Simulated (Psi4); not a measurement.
**triplet C6H8 at 4 levels**

Aim: a comparison of 4 runs (UHF/STO-3G, UB3LYP/6-31G*, UHSE06/6-31G*) of triplet C6H8. 

The results are computed with Psi4 1.11.

2 further runs of the same task are left out: 2 set aside as unsound or not needed.

### 1 The system as given

C6H8: 14 atoms, total charge 0, spin state triplet. As SMILES of the parent species, `CC=C=C=CC`. Geometry: relaxed at PBE0-D4/def2-TZVP. That shape belongs to the parent species and isn't relaxed for this state.

Bond lengths: C1–C2 1.493 Å, C2–C3 1.314 Å, C3–C4 1.264 Å, C4–C5 1.314 Å, C5–C6 1.493 Å, C1–H7 1.095 Å, C1–H8 1.090 Å, C1–H9 1.095 Å, C2–H10 1.089 Å, C5–H11 1.089 Å, C6–H12 1.095 Å, C6–H13 1.095 Å, C6–H14 1.090 Å. Some angles: C1–C2–C3 124.7°, C2–C3–C4 179.8°, C3–C4–C5 179.8°, C4–C5–C6 124.7°, C1–C2–H10 117.1°, C3–C2–H10 118.2°, C2–C1–H7 110.7°, C2–C1–H8 111.4°, C2–C1–H9 110.7°, C4–C5–H11 118.2°.

### 2 The energy at UHF/STO-3G (run 1)

input.in reads:

```
memory 2.2 GB

molecule geom {
  0 3
  C      2.751990     0.646710     0.298930
  C      1.919740    -0.574760     0.509220
  C      0.624820    -0.643510     0.299360
  C     -0.621200    -0.706280     0.096480
  C     -1.916160    -0.768100    -0.115310
  C     -2.754700     0.369300    -0.597000
  H      3.542990     0.454950    -0.433430
  H      2.147980     1.482550    -0.053250
  H      3.247990     0.942290     1.229210
  H      2.432070    -1.468470     0.862190
  H     -2.423610    -1.713320     0.071340
  H     -3.545420     0.600070     0.124330
  H     -3.251290     0.112860    -1.538510
  H     -2.155190     1.265720    -0.753570
  units angstrom
  symmetry c1
}

set reference uhf
set puream true
set e_convergence 1e-09
set d_convergence 1e-08
set scf_type pk
set maxiter 100

E, wfn = energy('scf/STO-3G', return_wfn=True)
oeprop(wfn, 'QUADRUPOLE', 'DIPOLE', 'WIBERG_LOWDIN_INDICES', title='SCF')
print_variables()
```

Command:

```sh
$ psi4 -i input.in -o input.out -n 1
```

input.out:

```text
[...]
  Running in c1 symmetry.
[...]
  Nuclear repulsion =  191.198299632381037
[...]
  Multiplicity = 3
[...]
  Nalpha       = 23
  Nbeta        = 21
[...]
    Number of basis functions: 38
[...]
   @UHF iter   1:  -228.82457225957421   -4.34171e+00   4.56133e-03 ADIIS/DIIS
[...]
   @UHF iter  22:  -228.87395199566879   -9.09495e-13   5.10253e-09 DIIS
[...]
   @S^2 Observed:                2.020409056E+00
[...]
    Orbital Energies [Eh]
    ---------------------
    Alpha Occupied:
       1A    -11.047475     2A    -11.047475     3A    -11.041490
       4A    -11.041481     5A    -10.989470     6A    -10.987675
       7A     -1.059375     8A     -1.032424     9A     -0.920698
      10A     -0.862359    11A     -0.785320    12A     -0.638832
      13A     -0.609916    14A     -0.569122    15A     -0.559055
      16A     -0.536795    17A     -0.535815    18A     -0.489948
      19A     -0.488226    20A     -0.455887    21A     -0.370839
      22A     -0.284751    23A     -0.159083
    Alpha Virtual:
      24A      0.340398    25A      0.448720    26A      0.610818
[...]
  @UHF Final Energy:  -228.87395199566879
   => Energetics <=
    Nuclear Repulsion Energy =            191.1982996323810369
    One-Electron Energy =                -688.1721539801681047
    Two-Electron Energy =                 268.0999023521183062
    Total Energy =                       -228.8739519956687900
  UHF NO Occupations:
  HONO-2 :   21  A 1.9969983
  HONO-1 :   22  A 1.0000000
[...]
 Multipole Moments:
 ------------------------------------------------------------------------------------
     Multipole            Electronic (a.u.)      Nuclear  (a.u.)        Total (a.u.)
 ------------------------------------------------------------------------------------
 L = 1.  Multiply by 2.5417464519 to convert [e a0] to [Debye]
 Dipole X            :          0.0085806           -0.0088241           -0.0002434
 Dipole Y            :         -3.2085521            3.2982051            0.0896530
 Dipole Z            :          0.9409527           -0.9672151           -0.0262624
 Magnitude           :                                                    0.0934208
 L = 2.  Multiply by 1.3450342976 to convert [e a0^2] to [Debye ang]
 Quadrupole XX       :       -761.9057060          739.4307394          -22.4749667
 Quadrupole XY       :        -36.3258807           36.5131791            0.1872984
[...]
```

Wall time 2.2 s (1 thread of Intel Xeon 6975P-C (Granite Rapids), shared host); peak memory 0.18 GiB.

### 3 Energy and gradient at UB3LYP/6-31G(d) (spherical functions) (run 2)

c6h8.xyz reads:

```xyz
14
C6H8
C      2.751990     0.646710     0.298930
C      1.919740    -0.574760     0.509220
C      0.624820    -0.643510     0.299360
C     -0.621200    -0.706280     0.096480
C     -1.916160    -0.768100    -0.115310
C     -2.754700     0.369300    -0.597000
H      3.542990     0.454950    -0.433430
H      2.147980     1.482550    -0.053250
H      3.247990     0.942290     1.229210
H      2.432070    -1.468470     0.862190
H     -2.423610    -1.713320     0.071340
H     -3.545420     0.600070     0.124330
H     -3.251290     0.112860    -1.538510
H     -2.155190     1.265720    -0.753570
```

run.py reads:

```python
import psi4

psi4.set_memory(2200000000)
psi4.set_num_threads(1)
psi4.core.set_output_file('output.dat', False)

with open('c6h8.xyz') as f:
    atoms = ''.join(f.readlines()[2:])
molecule = psi4.geometry('0 3\n' + atoms + 'symmetry c1')

options = {'basis': '6-31G*', 'reference': 'uks', 'puream': True, 'e_convergence': 1e-09, 'd_convergence': 1e-08, 'scf_type': 'pk', 'dft_radial_points': 99, 'dft_spherical_points': 590, 'maxiter': 100}
psi4.set_options(options)

e, wfn = psi4.gradient("b3lyp", return_wfn=True)
psi4.oeprop(wfn, "QUADRUPOLE", "MAYER_INDICES", "MULLIKEN_CHARGES", title="B3LYP")
print('gradient / Eh bohr^-1')
print(e.np.round(6))
print(f'energy = {wfn.energy():.10f} Eh')
for k, v in sorted(psi4.core.scalar_variables().items()):
    print(f'{k:45s} {v:18.10f}')
```

Command:

```sh
$ python run.py
```

output.dat, shortened:

```text
[...]
  Running in c1 symmetry.
[...]
  Nuclear repulsion =  191.198299632381037
[...]
  Multiplicity = 3
[...]
  Nalpha       = 23
  Nbeta        = 21
[...]
    Number of basis functions: 100
[...]
   @UKS iter   1:  -232.85758619087031   -2.96342e-01   8.25853e-03 ADIIS/DIIS
[...]
   @UKS iter  13:  -233.26250892622332   -3.78009e-12   6.05167e-09 DIIS
[...]
   @S^2 Observed:                2.005586612E+00
[...]
  @UKS Final Energy:  -233.26250892622332
   => Energetics <=
    Nuclear Repulsion Energy =            191.1982996323810369
    One-Electron Energy =                -690.7103848573498226
    Two-Electron Energy =                 295.0355683214017404
    DFT Exchange-Correlation Energy =     -28.7859920226562096
    Empirical Dispersion Energy =           0.0000000000000000
    VV10 Nonlocal Energy =                  0.0000000000000000
    Total Energy =                       -233.2625089262232905
[...]
  -Total Gradient:
     Atom            X                  Y                   Z
    ------   -----------------  -----------------  -----------------
       1        0.001557706218     0.001383987435    -0.000108833213
       2       -0.102577578938    -0.000450159664    -0.018092986505
       3        0.171426817278     0.007335493729     0.028296295849
       4       -0.171415778395    -0.009941910295    -0.027526818518
       5        0.102549351923     0.009897107837     0.015321245686
       6       -0.001569693691     0.001213853149    -0.000652937917
       7       -0.003729101844    -0.000836413519     0.002377623160
       8        0.000925071949    -0.002344837457     0.000850620187
       9       -0.002832957062    -0.002293012781    -0.002624364610
      10       -0.002897822607     0.000319692138    -0.000623760849
      11        0.002896954356     0.000620800011     0.000347455890
      12        0.003736750621    -0.001972770204    -0.001555321715
[...]
```

Standard output:

```text
gradient / Eh bohr^-1
[[ 1.55800e-03  1.38400e-03 -1.09000e-04]
 [-1.02578e-01 -4.50000e-04 -1.80930e-02]
 [ 1.71427e-01  7.33500e-03  2.82960e-02]
 [-1.71416e-01 -9.94200e-03 -2.75270e-02]
 [ 1.02549e-01  9.89700e-03  1.53210e-02]
 [-1.57000e-03  1.21400e-03 -6.53000e-04]
 [-3.72900e-03 -8.36000e-04  2.37800e-03]
 [ 9.25000e-04 -2.34500e-03  8.51000e-04]
 [-2.83300e-03 -2.29300e-03 -2.62400e-03]
 [-2.89800e-03  3.20000e-04 -6.24000e-04]
 [ 2.89700e-03  6.21000e-04  3.47000e-04]
 [ 3.73700e-03 -1.97300e-03 -1.55500e-03]
 [ 2.84000e-03 -4.96000e-04  3.43900e-03]
 [-9.10000e-04 -2.43600e-03  5.53000e-04]]
energy = -233.2625089262 Eh
CURRENT ENERGY                                   -233.2625089262
CURRENT REFERENCE ENERGY                         -233.2625089262
DD SOLVATION ENERGY                                 0.0000000000
DFT FUNCTIONAL TOTAL ENERGY                      -233.2625089262
DFT TOTAL ENERGY                                 -233.2625089262
DFT VV10 ENERGY                                     0.0000000000
DFT XC ENERGY                                     -28.7859920227
GRID ELECTRONS ALPHA                               23.0000008110
GRID ELECTRONS BETA                                21.0000008366
GRID ELECTRONS TOTAL                               44.0000016477
NUCLEAR REPULSION ENERGY                          191.1982996324
ONE-ELECTRON ENERGY                              -690.7103848573
PCM POLARIZATION ENERGY                             0.0000000000
PE ENERGY                                           0.0000000000
SCF ITERATION ENERGY                             -233.2625089262
SCF ITERATIONS                                     13.0000000000
SCF TOTAL ENERGY                                 -233.2625089262
TWO-ELECTRON ENERGY                               295.0355683214
XC GRID RADIAL POINTS                              99.0000000000
XC GRID SPHERICAL POINTS                          590.0000000000
XC GRID TOTAL POINTS                           764214.0000000000
```

It took 42 s on 1 thread of Intel Xeon 6975P-C (Granite Rapids), shared host; peak memory 1.3 GiB.

Run 3 isn't shown in full; the table further down has it.

### 4 Energy and gradient at UB3LYP/6-31G(d) (Cartesian functions) (run 4)

job.json reads:

```json
{
 "schema_name": "qcschema_input",
 "schema_version": 1,
 "molecule": {
  "schema_name": "qcschema_molecule",
  "schema_version": 2,
  "symbols": ["C", "C", "C", "C", "C", "C", "H", "H", "H", "H", "H", "H", "H", "H"],
  "geometry": [5.2005074, 1.22210478, 0.56489583, 3.62778283, -1.08613899, 0.96228634, 1.18073868, -1.21605766, 0.56570841, -1.17389787, -1.33467577, 0.18232078, -3.62101761, -1.45149864, -0.21790432, -5.20562856, 0.69787586, -1.1281665, 6.69528076, 0.8597309, -0.81906399, 4.05909392, 2.80161347, -0.10062792, 6.13781156, 1.78067003, 2.32287025, 4.59594622, -2.77500612, 1.62930297, -4.57995913, -3.23770556, 0.13481306, -6.6998728, 1.13396796, 0.23494965, -6.14404765, 0.21327449, -2.90736254, -4.07271885, 2.39186415, -1.42404092],
  "molecular_charge": 0,
  "molecular_multiplicity": 3,
  "fix_symmetry": "c1",
  "fix_com": true,
  "fix_orientation": true
 },
 "driver": "gradient",
 "model": {
  "method": "b3lyp",
  "basis": "6-31G*"
 },
 "keywords": {
  "reference": "uks",
  "puream": false,
  "e_convergence": 1e-09,
  "d_convergence": 1e-08,
  "scf_type": "pk",
  "dft_radial_points": 99,
  "dft_spherical_points": 590,
  "maxiter": 100
 }
}
```

Command:

```sh
$ psi4 --qcschema job.json -n 1 --memory 2200MB
```

stdout, shortened:

```text
[...]
  Running in c1 symmetry.
[...]
  Nuclear repulsion =  191.198299645233533
[...]
  Multiplicity = 3
[...]
  Nalpha       = 23
  Nbeta        = 21
[...]
    Number of basis functions: 106
[...]
   @UKS iter   1:  -232.85976476207435   -2.95797e-01   7.97338e-03 DIIS/ADIIS
[...]
   @UKS iter  13:  -233.26737062909618   -4.40536e-12   5.21605e-09 DIIS
[...]
   @S^2 Observed:                2.005591670E+00
[...]
  @UKS Final Energy:  -233.26737062909618
   => Energetics <=
    Nuclear Repulsion Energy =            191.1982996452335328
    One-Electron Energy =                -690.6730592782043914
    Two-Electron Energy =                 294.9550853039464755
    DFT Exchange-Correlation Energy =     -28.7476963000717944
    Empirical Dispersion Energy =           0.0000000000000000
    VV10 Nonlocal Energy =                  0.0000000000000000
    Total Energy =                       -233.2673706290961775
[...]
 Multipole Moments:
[...]
  -Total Gradient:
     Atom            X                  Y                   Z
    ------   -----------------  -----------------  -----------------
       1        0.001630922123     0.001458020369    -0.000117557600
       2       -0.102519673933    -0.000626218805    -0.018031110017
       3        0.171224918947     0.007353438086     0.028255178152
       4       -0.171214026332    -0.009903733894    -0.027502172954
       5        0.102492391124     0.009715288028     0.015364375433
       6       -0.001643276000     0.001280505329    -0.000685487173
       7       -0.003687504544    -0.000838040289     0.002338716212
       8        0.000894793188    -0.002297030956     0.000831236753
       9       -0.002806210451    -0.002270099177    -0.002579558645
      10       -0.002860421461     0.000334954430    -0.000621566883
      11        0.002859480970     0.000632273678     0.000337417852
      12        0.003695128862    -0.001953316224    -0.001521627844
[...]
```

Run time: 43 s. Hardware: 1 thread of Intel Xeon 6975P-C (Granite Rapids), shared host; peak memory 1.1 GiB.

### 5 All runs side by side

| run | level | task | integration grid | energy (Eh) | dipole moment (D) | HOMO energy (eV) | ⟨S²⟩ | wall time |
| --- | --- | --- | --- | --- | --- | --- | --- | --- |
| 1 | UHF/STO-3G | energy | – | -228.873952 | 0.24 | -4.33 | 2.020 | 2.2 s |
| 2 | UB3LYP/6-31G* (spherical functions) | gradient | 99 radial × 590 angular | -233.262509 | 0.38 | -3.03 | 2.006 | 42 s |
| 3 | UHSE06/6-31G* (spherical functions) | energy | 99 radial × 590 angular | -232.989943 | 0.40 | -2.97 | 2.007 | 74 s |
| 4 | UB3LYP/6-31G* (Cartesian functions) | gradient | 99 radial × 590 angular | -233.267371 | 0.39 | -3.03 | 2.006 | 43 s |

### 6 Summary of results

| quantity | value |
| --- | --- |
| run 4: total energy | -233.26737 Eh |
| run 4: dipole moment | 0.39 D |
| run 4: HOMO energy (highest over α and β) | -3.03 eV |
| run 4: ⟨S²⟩ | 2.006 |
| run 4: largest force on an atom | 8.932 eV/Å |

In words: The dipole moment (its size) runs from 0.24 D (UHF/STO-3G) to 0.40 D (UHSE06/6-31G*). The two ends differ in method and basis. Totals of different functionals can't be ranked against each other. In run 1 the basis is minimal, so the values are rough. All runs together took 2.7 min, the longest 74 s.
